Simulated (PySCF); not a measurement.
All values below come from PySCF 2.14.0 with PBE-D3(BJ)/def2-TZVP // BP86-D3(BJ)/def2-SVP. All species are isolated molecules in the gas phase. 

Reference species (SMILES): `c1cccnc1` (neutral, multiplicity 1).

- HOMO–LUMO gap = 4.04 eV

Changed species: `N` (free base NH3; the reference has free base pyridine).

Q: Give the shifts of the HOMO–LUMO gap.

A: the HOMO–LUMO gap increases by 2.24 eV, to 6.28 eV.
